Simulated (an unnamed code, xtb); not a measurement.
PBE against PBE0 for AlCl3, multiplicity 1. Each level is taken at its own relaxed geometries (xtb for GFN2-xTB; the unnamed code for the rest; where no basis is named, def2-TZVP; correlated levels with the program's default frozen cores; DFT functionals carry a dispersion term only where D3 is named).

The structure compared is the lowest at PBE0 among those that both levels reach and that pass the checks made (modes over 15 cm⁻¹, clear bonding, no singlet with degenerate open orbitals and, where defined, T1 under 0.022 for singlets or 0.03 for open shells and <S²> within 0.1 of the pure value). Its geometry at PBE0:

```xyz
4

Al     0.0002     0.0002     0.0000
Cl    -1.7390    -1.0976    -0.2311
Cl     0.0649     1.9765    -0.6112
Cl     1.6739    -0.8791     0.8422
```
Charge 0, spin multiplicity 1.

```csv
quantity,GFN2-xTB,PBE,PBE0,MP2,PBE − PBE0
mean Cl–Al bond (Å),2.030,2.085,2.070,2.074,+0.015
highest mode (cm⁻¹),613,604,625,632,-21
harmonic zero-point energy (kcal/mol),2.94,2.93,3.04,3.08,-0.10
```

The ab initio and DFT runs are restricted. MP2 started from a stationary point reached with PBE0/def2-TZVP. Only some starts were tried; other isomers or loose complexes may lie lower. Modes are matched by rank, not by symmetry. 

PBE0 is itself an approximate functional, so these are differences between two approximations. Differences are taken before rounding.
Bonds are judged by distance (1.2 times the sum of covalent radii, 1.32 for bridging hydrogen, 1.5 where pieces are held stiffly; atoms across a flat four-ring of two O, N, S or halogen bridges, and doubly bridged s-block atoms, are not joined).
